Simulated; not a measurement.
System: rock-salt PbSe. Method: G0W0@HSE06 (plane waves, hard PAW, contour deformation).

The same calculation (at the measured cell, 28.709 Å³/atom) with different numerical settings; throughout: response cutoff 100 eV, empty bands 240:

| run | k mesh | quasiparticle gap on the mesh (eV) | quasiparticle gap at Γ (eV) | rough time |
|---|---|---|---|---|
| 1 | 4×4×4 | 0.605 | 7.387 | 3 core-min |
| 2 | 6×6×6 | 0.653 | 7.441 | 10 core-min |
| 3 | 8×8×8 | ? | ? | 50 core-min |

Task: What belongs in the gaps?

Result: 
- 3, quasiparticle gap on the mesh (eV): 0.664
- 3, quasiparticle gap at Γ (eV): 7.454

In the column quasiparticle gap at Γ (eV) the first row differs from the last by -0.067 and the next to last by -0.013.

The last row is no converged limit: other settings stay fixed.

Spin–orbit coupling is not included.

Note: filled d or f shells below the valence bands can shift G0W0 gaps through exchange with them, which wasn't tested here. Note: GW on a hybrid start was not checked against another program.

The program is an electronic-structure code.
